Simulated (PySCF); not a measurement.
All values below come from PBE-D3(BJ)/def2-TZVP // CAM-B3LYP-D3(BJ)/def2-TZVP (PySCF). All species are isolated molecules in the gas phase. One relaxed conformer stands for a flexible species; it need not be the lowest. Delta-SCF ions had no search for a lower state. 

Reference species (SMILES): `C=CCC` (C–C–C–C torsion 120°) (neutral, multiplicity 1).

```yaml
HOMO–LUMO gap: 5.64 eV
vertical ionisation energy (Delta-SCF): 9.60 eV
```

Changed species: `CC1CC1`.

Question: Give the shifts of the HOMO–LUMO gap and vertical ionisation energy (Delta-SCF).

Answer: the HOMO–LUMO gap rises by 1.75 eV, to 7.39 eV; the vertical ionisation energy (Delta-SCF) goes up by 0.33 eV, to 9.93 eV.
